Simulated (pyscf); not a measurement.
## Four-centre exchange: HO–W(F)(F)(F)(F)–F + hydrogen fluoride (HF) → HO–W(F)(F)(F)(F)–F + hydrogen fluoride (HF)

Gas phase, singlet surface, charge 0. Bonds broken: W2–F9, F3–H10. Bonds formed: W2–F3, F9–H10. Optimised with ωB97X-D3(BJ)/def2-SVP in PySCF.

Transition state (Å):

```xyz
10

O     -0.1662    -1.0745     0.7719
W     -1.1743     0.3726     0.2872
F     -0.9081    -0.5501    -1.6362
F     -2.7740    -0.4754    -0.0977
F     -2.0377     0.4010     1.9196
F     -1.7726     1.7204    -0.8193
F     -0.2599     1.7027     1.1931
H      0.5198    -1.6252     0.3729
F      0.5996     0.7587    -0.8636
H      0.0477     0.0762    -1.5975
```

One imaginary mode, 358i cm⁻¹; descent along it reached the two sides named, in the forms told below.

```json
[
 {"bond": "W2–F9", "change": "breaks", "reactant side (Å)": "1.885", "saddle": "2.149", "product side": "3.6"},
 {"bond": "F3–H10", "change": "breaks", "reactant side (Å)": "0.929", "saddle": "1.143", "product side": "1.817"},
 {"bond": "W2–F3", "change": "forms", "reactant side (Å)": "3.6", "saddle": "2.150", "product side": "1.877"},
 {"bond": "F9–H10", "change": "forms", "reactant side (Å)": "1.849", "saddle": "1.144", "product side": "0.932"}
]
```

Electronic energies relative to the separated reactants (kcal/mol):

| level | barrier | reaction energy | reverse barrier |
|---|---|---|---|
| ωB97X-D3(BJ)/def2-TZVP | 15.8 | 0.0 | 15.8 |
| PBE/def2-TZVP | 12.4 | 0.0 | 12.4 |
| r²SCAN/def2-TZVP | 10.2 | 0.0 | 10.2 |
| B3LYP-D3(BJ)/def2-TZVP | 15.5 | 0.0 | 15.5 |
| PBE0-D3(BJ)/def2-TZVP | 13.6 | 0.0 | 13.6 |
| M06-2X/def2-TZVP | 12.1 | 0.0 | 12.1 |
| ωB97M-D3(BJ)/def2-TZVP | 15.1 | 0.0 | 15.1 |
| HF/def2-TZVP | 30.4 | 0.0 | 30.4 |

With ωB97M-D3(BJ)/def2-TZVP energies and thermal terms (ideal gas, 1 atm, RRHO with modes under 100 cm⁻¹ raised to 100, one conformer, R ln 2 for chiral ones without a mode under 150 cm⁻¹), in kcal/mol:

```
T (K)   ΔH‡   ΔG‡   ΔH   ΔG
-----  ----  ----  ---  ---
298    14.5  25.6  0.0  0.0
600    13.8  37.2  0.0  0.0
900    13.9  48.9  0.0  0.0
1200   14.2  60.6  0.0  0.0
```

On the product side the descent ends in a complex (not fully relaxed), 4.7 kcal/mol under the separated species and 20.5 kcal/mol under the saddle at ωB97X-D3(BJ)/def2-TZVP. This is the saddle that the search found; another between the same sides may lie lower. Elements past Kr carry the def2 core potentials, without spin-orbit coupling.
